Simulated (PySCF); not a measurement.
## How the method moves the gas-phase deprotonation enthalpies of 1-butanol

Structure: `CCCCO` (C4H10O). Numbering: `[CH3:1][CH2:2][CH2:3][CH2:4][OH:5]`

All levels share the PBE0-D3(BJ)/ma-def2-SVP structures and the GFN2-xTB thermal terms; only the single-point energies (PySCF) change. Values are gas-phase deprotonation enthalpies (298 K, kJ/mol).

Measured (NIST Chemistry WebBook): deprotonation enthalpy (ΔH) 1570 kJ/mol.

| level | O5 | C3 | C1 | C2 | C4 | time |
| --- | --- | --- | --- | --- | --- | --- |
| PBE-D3(BJ)/ma-def2-TZVP | 1550 | 1626 | 1683 | 1694 | 1691 | 4 min |
| PBE0-D3(BJ)/ma-def2-TZVP | 1579 | 1659 | 1714 | 1722 | 1724 | – |
| PBE0-D3(BJ)/6-311+G** | 1580 | 1660 | 1716 | 1723 | 1728 | 71 s |
| LC-ωPBE/ma-def2-TZVP | 1592 | 1686 | 1738 | 1742 | 1747 | 4.2 min |

Times are wall times for all single points of a level on 1 thread of Arm Neoverse N1, a shared host; the dash marks the run that also made the structures. LC-ωPBE, PBE ran on a slower path of this set-up, which computes the density-fitting integrals anew in every SCF cycle while the other levels store them. So the times needn't show the usual order of cost, and those levels read slower than they are.

The widest spread is that of C3: 60 kJ/mol, from 1626 to 1686.

Known limits: the order of C1 and C2, of C2 and C4 is undecided: the gaps lie inside the method's error (some 10 kJ/mol, one structure a species); `C[CH-]CCO` holds its electron weakly or not at all, so its value hangs on the basis.
